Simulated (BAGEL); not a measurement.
# H2CO (formaldehyde) at HF/STO-3G (density fitting with qzvpp-jkfit)

What is the energy change on altering one bond length of H2CO (formaldehyde) at HF/STO-3G (density fitting with qzvpp-jkfit)? 

Program for the calculation: BAGEL 1.2.2.

### Step 1. The structure to begin with

H2CO has 4 atoms, charge 0, and is taken as a singlet. As SMILES, `C=O`. The coordinates come from a PBE0-D4/def2-TZVP relaxation.

Bond lengths: C1–O2 1.195 Å, C1–H3 1.109 Å, C1–H4 1.109 Å. Angles: O2–C1–H3 122.0°, O2–C1–H4 122.0°, H3–C1–H4 116.0°.

### Step 2. A single-point energy at HF/STO-3G (density fitting with qzvpp-jkfit)

The input, input.json:

```json
{ "bagel" : [

{
  "title" : "molecule",
  "basis" : "sto-3g",
  "df_basis" : "qzvpp-jkfit",
  "angstrom" : "true",
  "geometry" : [
    { "atom" : "C", "xyz" : [      -0.002800,      -0.002200,      -0.003300 ] },
    { "atom" : "O", "xyz" : [       0.692000,       0.544400,       0.801300 ] },
    { "atom" : "H", "xyz" : [      -0.544800,       0.559700,      -0.790500 ] },
    { "atom" : "H", "xyz" : [      -0.144300,      -1.101900,      -0.007500 ] }
  ]
},

{ "title" : "hf" },

{ "title" : "print", "file" : "orbitals.molden", "orbitals" : "true" }

]}
```

Run with:

```bash
BAGEL_NUM_THREADS=1 BAGEL input.json > input.out
```

Output:

```text
* using 1 threads per process

  ===============================================================
  ===============================================================

  *** Geometry ***

  { "atom" : "C", "xyz" : [     -0.005291,     -0.004157,     -0.006236 ] },
  { "atom" : "O", "xyz" : [      1.307690,      1.028767,      1.514238 ] },
  { "atom" : "H", "xyz" : [     -1.029523,      1.057680,     -1.493829 ] },
  { "atom" : "H", "xyz" : [     -0.272687,     -2.082289,     -0.014173 ] },

  Number of auxiliary basis functions:      188

  Since a DF basis is specified, we compute 2- and 3-index integrals:
    o Being stored without compression. Storage requirement is 0.000 GB

  Number of basis functions:       12
  Number of electrons      :       16

    * METHOD: MOLECULE                             0.02

  *** RHF ***

  === Nuclear Repulsion ===
    31.4580731864

      * DIIS with orbital gradients will be used.

  === RHF iteration (sto-3g) ===
      0       -112.23520588          0.05395980           0.00
      1       -112.30948485          0.03566393           0.00
      2       -112.35169520          0.00383638           0.00
      3       -112.35324453          0.00103215           0.00
      4       -112.35335603          0.00023565           0.00
      5       -112.35336137          0.00002974           0.00
      6       -112.35336145          0.00000190           0.00
      7       -112.35336145          0.00000032           0.00
      8       -112.35336145          0.00000001           0.00
      9       -112.35336145          0.00000000           0.00
    * SCF iteration converged.

    * Permanent dipole moment:
           (    0.344000,     0.270591,     0.398355) a.u.

    * METHOD: HF                                   0.03

    * METHOD: PRINT                                0.00

  ===============================================================
```

Wall time 0.22 s (1 thread of Arm Neoverse V2, shared host).

### Step 3. The distorted shape at the same level

The input, input.json:

```json
{ "bagel": [

{
  "title": "molecule",
  "basis": "sto-3g",
  "df_basis": "qzvpp-jkfit",
  "angstrom": true,
  "geometry": [
    { "atom": "C", "xyz": [       0.159805,      -0.170776,       0.232868 ] },
    { "atom": "O", "xyz": [       0.854605,       0.375824,       1.037468 ] },
    { "atom": "H", "xyz": [      -0.544800,       0.559700,      -0.790500 ] },
    { "atom": "H", "xyz": [       0.018305,      -1.270476,       0.228668 ] }
  ]
},

{ "title": "hf" },

{ "title": "print", "file": "orbitals.molden", "orbitals": true }

]}
```

Run with:

```bash
BAGEL_NUM_THREADS=1 BAGEL input.json > input.out
```

Output:

```text
* using 1 threads per process

  ===============================================================
  ===============================================================

  *** Geometry ***

  { "atom" : "C", "xyz" : [      0.301988,     -0.322720,      0.440057 ] },
  { "atom" : "O", "xyz" : [      1.614969,      0.710204,      1.960530 ] },
  { "atom" : "H", "xyz" : [     -1.029523,      1.057680,     -1.493829 ] },
  { "atom" : "H", "xyz" : [      0.034591,     -2.400852,      0.432120 ] },

  Number of auxiliary basis functions:      188

  Since a DF basis is specified, we compute 2- and 3-index integrals:
    o Being stored without compression. Storage requirement is 0.000 GB

  Number of basis functions:       12
  Number of electrons      :       16

    * METHOD: MOLECULE                             0.02

  *** RHF ***

  === Nuclear Repulsion ===
    30.4926835774

      * DIIS with orbital gradients will be used.

  === RHF iteration (sto-3g) ===
      0       -112.18285102          0.05439155           0.00
      1       -112.24575299          0.04008096           0.00
      2       -112.29532103          0.00428280           0.00
      3       -112.29713706          0.00146497           0.00
      4       -112.29738431          0.00035577           0.00
      5       -112.29739771          0.00004784           0.00
      6       -112.29739792          0.00000946           0.00
      7       -112.29739793          0.00000107           0.00
      8       -112.29739793          0.00000038           0.00
      9       -112.29739793          0.00000007           0.00
     10       -112.29739793          0.00000003           0.00
     11       -112.29739793          0.00000001           0.00
    * SCF iteration converged.

    * Permanent dipole moment:
           (    0.312292,     0.340089,     0.346386) a.u.

    * METHOD: HF                                   0.03

    * METHOD: PRINT                                0.00

  ===============================================================
```

It took 0.22 s on 1 thread of Arm Neoverse V2, shared host.

### Step 4. Results

Level: HF/STO-3G (density fitting with qzvpp-jkfit).

| quantity | value |
| --- | --- |
| first shape: total energy | -112.35336 Eh |
| first shape: dipole moment | 1.50 D |
| first shape: HOMO energy | -9.58 eV |
| first shape: LUMO energy | 7.91 eV |
| first shape: HOMO–LUMO gap | 17.49 eV |
| distorted shape: total energy | -112.29740 Eh |
| distorted shape: dipole moment | 1.47 D |
| distorted shape: HOMO energy | -8.91 eV |
| distorted shape: LUMO energy | 7.91 eV |
| distorted shape: HOMO–LUMO gap | 16.82 eV |
| energy change with the C1–H3 bond stretched from 1.109 to 1.441 Å | 1.523 eV |

With the C1–H3 bond stretched from 1.109 to 1.441 Å the energy rises by 1.52 eV (35 kcal/mol). The first shape isn't relaxed at this level, so the change isn't measured from a minimum. The minimal basis adds a large error of its own.
